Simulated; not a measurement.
C₂H₂FNO, SMILES `N#COCF`. Total charge 0; spin multiplicity 1.

Cartesian coordinates in Å:
```
N -1.2752 -2.1212 0.4137
C -0.9322 -1.1389 -0.0851
O -0.5671 -0.0491 -0.6577
C 0.4975 0.6436 0.0124
F 0.7356 1.7300 -0.7283
H 0.1601 0.9344 1.0103
H 1.3813 0.0013 0.0347
```

Question: What are the harmonic wavenumbers in cm⁻¹ at PBE0-D4/def2-TZVP (finite differences of forces, unscaled)? (An estimate is asked.)

Answer: The calculation gave: 34, 179, 460, 527, 602, 981, 1155, 1179, 1207, 1267, 1454, 1529, 2394, 3065, 3140.

Question: Is this a minimum?

Answer: Yes, all 15 modes are real.

Question: Give the ideal-gas thermochemistry at 298.15 K and 1 bar (rigid rotor, harmonic oscillator; point group Cs, symmetry number 1).

Answer: Zero-point energy 114.7 kJ/mol; H(298) − E = 130.4 kJ/mol; entropy 307.9 J/(mol·K), of which translation 162.7, rotation 103.3, vibration 41.9; G(298) − E = 38.6 kJ/mol. Modes under 100 cm⁻¹ are hindered rotations or soft bends, so the harmonic entropy is rough.

Question: And at 400, 500, 600, 800 and 1000 K?

Answer: 
| T (K) | H − E (kJ/mol) | S (J/mol/K) | G − E (kJ/mol) |
| --- | --- | --- | --- |
| 400 | 138.1 | 330.2 | 6.1 |
| 500 | 146.9 | 349.7 | -27.9 |
| 600 | 156.7 | 367.5 | -63.8 |
| 800 | 178.6 | 398.8 | -140.5 |
| 1000 | 202.7 | 425.8 | -223.1 |

Question: Rotational constants (cm⁻¹)?

Answer: 1.297, 0.08608, 0.08204.

Wall times of runs on this molecule (7 atoms): PBE0-D4/def2-TZVP relaxation, 21 s; PBE0-D4/def2-TZVP vibrational analysis, 82 s. They ran on 2 threads of Arm Neoverse V2. The hosts were shared, and the program was a development build.
